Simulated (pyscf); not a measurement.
Routes from H₂Se + GeH₄

Row 1 breaks two bonds and forms two. Row 2 breaks three (one Se–H, two Ge–H) and forms two (Se–H, H–H), so H₂Se takes part and is regenerated. Each was searched with GFN2-xTB (tblite) first. Single points on ωB97X-D3(BJ)/def2-SVP structures (PySCF, gas phase). Energies: ωB97M-D3(BJ)/def2-TZVP, kJ/mol, from the separated reactants, singlet surface; ΔG‡ with ideal gas, 1 atm, RRHO with modes under 100 cm⁻¹ raised to 100, one conformer, R ln 2 for chiral ones without a mode under 150 cm⁻¹.

| products | type | ΔE‡ | ΔE | ΔG‡ 298 K | ΔG‡ 900 K | ν‡ (cm⁻¹) |
|---|---|---|---|---|---|---|
| H₃Ge–SeH + H₂ | four-centre exchange | 222.9 | -29.5 | 252.6 | 319.9 | 1528i |
| H₂Se + H₂ + GeH₂ [singlet] | multi-bond step | 264.0 | +180.5 | 287.9 | 354.4 | 1461i |

Row 2: On the product side the descent ends in a bound adduct (not fully relaxed), 38.7 kJ/mol under the separated species and 107.3 kJ/mol under the saddle at ωB97X-D3(BJ)/def2-TZVP. 

Plain bond fissions and candidates not yet searched are not listed, and one of them may be faster. Each barrier is that of the saddle found; lower ones may exist. Elements up to Kr have no core potential and no relativistic terms here.
